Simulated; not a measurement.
How the zone-centre TO phonon frequency of rock-salt PbSe moves with the method

No measured frequency is shown here. LDA is run at the measured cell, the other levels at their own equilibrium cells.

```
level (code)     value (cm⁻¹)  cell (Å³/atom)
---------------  ------------  --------------
LDA              ___           28.71
PBE               30           30.05
r²SCAN            29           29.47
HSE06             25           29.38
```

Task: Complete the blanks.

Result: 
- LDA, value (cm⁻¹): 31

Density-functional levels without +SOC have no spin–orbit coupling. Values are at the level's own equilibrium cell; LDA at the measured cell. Cutoffs differ between the levels, and so do the k meshes: 20×20×20 for LDA, 12×12×12 for PBE and r²SCAN, 8×8×8 for HSE06. This soft mode is sensitive to the mesh and the cell volume, so differences of a few cm⁻¹ may not come from the functional alone. The program's density-functional and Hartree–Fock values are scalar-relativistic unless marked +SOC, with PAW data made under PBE.
